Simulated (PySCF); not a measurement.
Intact molecules of the series Si F-OH, in which F takes the place of OH on silicon. All species are isolated molecules in the gas phase. One relaxed conformer stands for each flexible species; it need not be the lowest. Strings in code marks are SMILES. All members: neutral, multiplicity 1. Level: PBE0-D3(BJ)/def2-TZVP (PySCF), beside PBE-D3(BJ)/def2-TZVP // PBE0-D3(BJ)/def2-TZVP (PySCF) at the same geometries. The PBE0 LUMOs lie above zero, so they are unbound, and the gaps depend on the basis, which has no diffuse functions: they are orbital gaps in this basis, not excitation energies. 

```json
[
 {"species": "`O[Si](O)(O)O`", "HOMO–LUMO gap, PBE (eV)": "6.91", "HOMO–LUMO gap, PBE0-D3(BJ) (eV)": "9.60"},
 {"species": "`O[Si](O)(O)F`", "HOMO–LUMO gap, PBE (eV)": "7.39", "HOMO–LUMO gap, PBE0-D3(BJ) (eV)": "10.15"},
 {"species": "`O[Si](O)(F)F` (H–O–Si–F torsion -43°, F–Si–O–H torsion -84°)", "HOMO–LUMO gap, PBE (eV)": "7.65", "HOMO–LUMO gap, PBE0-D3(BJ) (eV)": "10.43"},
 {"species": "`O[Si](F)(F)F`", "HOMO–LUMO gap, PBE (eV)": "8.06", "HOMO–LUMO gap, PBE0-D3(BJ) (eV)": "withheld"},
 {"species": "`F[Si](F)(F)F`", "HOMO–LUMO gap, PBE (eV)": "10.06", "HOMO–LUMO gap, PBE0-D3(BJ) (eV)": "13.30"}
]
```

Problem. Fit y = a + b·x, y being the HOMO–LUMO gap at the first level, to the 4 complete rows by least squares, with x = the PBE value in eV. Give a, b and the rms residual, and predict the withheld value.

Solution. Means of the 4 rows: x̄ = 8.0025, ȳ = 10.87 eV. Σ(x − x̄)² = 5.9263 and Σ(x − x̄)(y − ȳ) = 6.9833, so b = 1.178 and a = ȳ − b·x̄ = 1.443 eV. The rms residual is 0.015 eV. At x = 8.06 the line gives 10.94 eV. The run for `O[Si](F)(F)F` gave 10.89 eV, so the line is off by 0.05 eV, more than twice the rms residual.

Codes: PySCF.
